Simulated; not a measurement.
Species: methanedithione, CS2, net charge 0, singlet state. 
Coordinates optimised at B3LYP-D3(BJ)/def2-TZVP:
```xyz
3

S      0.0000     0.0000    -1.5527
C      0.0000     0.0000     0.0000
S      0.0000     0.0000     1.5527
```

Basis-set convergence of Hartree-Fock and CCSD(T) correlation energies (hartree) with the program. Cores are frozen in the correlated levels unless marked. Spin-orbit coupling is left out. Non-relativistic.

| basis | functions | E(HF) | E(corr, CCSD(T)) |
|---|---|---|---|
| cc-pV(D+d)Z | 60 | -832.93554 | -0.43297 |
| cc-pV(T+d)Z | 108 | -832.97161 | -0.54215 |
| cc-pV(Q+d)Z | 183 | -832.98064 | -0.57716 |

Extrapolating the two largest sets (X = 3 and 4) as X^-3: E(corr) = (64·(-0.57716) - 27·(-0.54215))/37 = -0.6027 Eh, an estimate of the basis-set limit. The largest set recovers 95.8 % of it, the smallest 71.8 %.
